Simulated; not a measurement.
Program: an electronic-structure code.

input.yaml

```yaml
crystal:
  periodic: [false, false, false]
  atoms:
    - { symbol: C, position_ang: [-0.452096, 0.600664, -0.266893] }
    - { symbol: C, position_ang: [0.417354, -0.549833, 0.245009] }
    - { symbol: O, position_ang: [1.693173, -0.270341, 0.565985] }
    - { symbol: H, position_ang: [-1.48158, 0.258661, -0.499457] }
    - { symbol: H, position_ang: [-0.012356, 1.036962, -1.186359] }
    - { symbol: H, position_ang: [-0.513993, 1.405272, 0.493304] }
    - { symbol: H, position_ang: [0.416256, -1.418127, -0.484226] }
    - { symbol: H, position_ang: [-0.066759, -1.063258, 1.132637] }
magnetization:
  spin_polarized: true
  initial_magnetization: 1
basis:
  gaussian: { orbitals: def2-SVP }
hamiltonian:
  xc: pbe
neb:
  order_check: false
  images: 7
  f_tol: 0.05
  max_iterations: 8
  initial_path: idpp
  spring: 20.0
  final_atoms:
    - { symbol: C, position: [-0.45315273, 0.59583429, -0.27623849] }
    - { symbol: C, position: [0.41840507, -0.54526867, 0.25253364] }
    - { symbol: O, position: [1.58924503, -0.77326022, -0.36884011] }
    - { symbol: H, position: [-0.71609226, 0.41987174, -1.33884206] }
    - { symbol: H, position: [0.09462121, 1.55806767, -0.21831018] }
    - { symbol: H, position: [-1.39254584, 0.69193789, 0.30654952] }
    - { symbol: H, position: [-0.15994518, -1.52072069, 0.28086997] }
    - { symbol: H, position: [0.61946369, -0.426462, 1.36227771] }
```

Run as:

```bash
$ dft run input.yaml --threads 1 --pin off --max-ram 2048MiB --backend cpu --events-out ev --progress --plain --runs-dir out
```

Q: What does the program answer?

A: The input was rejected before any iteration.

```
Error: 8 input errors — fix all and re-run
  1. invalid value for `neb.final_atoms`: atom 0 takes position alone, and under basis.gaussian position_ang alone
  2. invalid value for `neb.final_atoms`: atom 1 takes position alone, and under basis.gaussian position_ang alone
  3. invalid value for `neb.final_atoms`: atom 2 takes position alone, and under basis.gaussian position_ang alone
  4. invalid value for `neb.final_atoms`: atom 3 takes position alone, and under basis.gaussian position_ang alone
  5. invalid value for `neb.final_atoms`: atom 4 takes position alone, and under basis.gaussian position_ang alone
  6. invalid value for `neb.final_atoms`: atom 5 takes position alone, and under basis.gaussian position_ang alone
  7. invalid value for `neb.final_atoms`: atom 6 takes position alone, and under basis.gaussian position_ang alone
  8. invalid value for `neb.final_atoms`: atom 7 takes position alone, and under basis.gaussian position_ang alone
```

Run time: the PBE/def2-SVP path search behind this (8 atoms in its input) lasted 0.01 s of wall time on one thread of Arm Neoverse V1. The host was shared with other jobs. The program was a development build.
